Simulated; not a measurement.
Species: sum formula H₇Si₃NOClF, net charge 0, singlet state. 
Coordinates optimised at B3LYP-D3(BJ)/def2-TZVP:
SMILES: F[Si](N[SiH3])(O[SiH3])Cl
```xyz
14

F      0.0093     1.3581     1.2803
Si     0.0157     0.1710     0.2221
Cl     0.0844     1.1138    -1.6017
N     -1.3581    -0.7968     0.4035
Si    -3.0316    -0.3271     0.3315
O      1.3328    -0.7337     0.4216
Si     2.9313    -0.8843     0.0369
H     -1.1598    -1.7819     0.5143
H     -3.7387    -0.7129     1.5742
H     -3.7204    -0.9734    -0.8097
H     -3.0517     1.1403     0.1681
H      3.6290     0.3981     0.2678
H      3.4923    -1.9355     0.9092
H      3.0609    -1.2797    -1.3814
```


Wanted: enthalpy of formation at 298 K (from the atomisation energy, B3LYP-D3(BJ)/def2-TZVP harmonic zero-point and thermal terms from the program, and the atoms' enthalpies of formation in the G2/97 table, which holds older values for B and Si; no spin-orbit terms, and no core term in the frozen-core levels), in kJ/mol. Correlated levels leave the core frozen unless marked. UHF or UKS for open shells. Spin-orbit coupling is left out. Non-relativistic. The coupled-cluster limit lacks core correlation, which all-electron functionals hold. CBS marks a two-point X^-3 extrapolation of the correlation energy; Hartree-Fock from the larger set.

| level | program | enthalpy of formation at 298 K (kJ/mol) | minus last row |
|---|---|---|---|
| BLYP-D4/def2-TZVPD | unnamed code + dftd4 | -1035.3 | 87.1 |
| revPBE-D4/def2-TZVPD | unnamed code + dftd4 | -956.7 | 165.7 |
| PBE0/STO-3G | unnamed code | -1626.0 | -503.6 |
| PBE0-D3(BJ)/def2-TZVPD | unnamed code + dftd3 | -1009.9 | 112.5 |
| BHLYP-D4/def2-TZVPD | unnamed code + dftd4 | -967.5 | 154.9 |
| r2SCAN0/def2-TZVPD | unnamed code | -991.5 | 130.9 |
| CAM-B3LYP-D3(BJ)/def2-TZVPD | unnamed code + dftd3 | -1103.3 | 19.1 |
| CAM-B3LYP/def2-TZVPD | unnamed code | -1067.9 | 54.5 |
| RPA@PBE/cc-pV(T+d)Z | unnamed code | -721.2 | 401.2 |
| RPA@PBE/cc-pV(Q+d)Z | unnamed code | -820.2 | 302.2 |
| MP2/cc-pV(Q+d)Z | unnamed code | -1144.9 | -22.5 |
| RI-MP2/CBS(cc-pV(T+d)Z,cc-pV(Q+d)Z) | unnamed code | -1207.3 | -84.9 |
| CCSD(T)/cc-pV(D+d)Z | unnamed code | -572.9 | 549.5 |
| CCSD(T) with core electrons (1s frozen past Ne)/cc-pwCVTZ | unnamed code | -965.8 | 156.6 |
| CCSD(T)/CBS(cc-pV(T+d)Z,cc-pV(Q+d)Z) | unnamed code | -1122.4 | 0.0 |
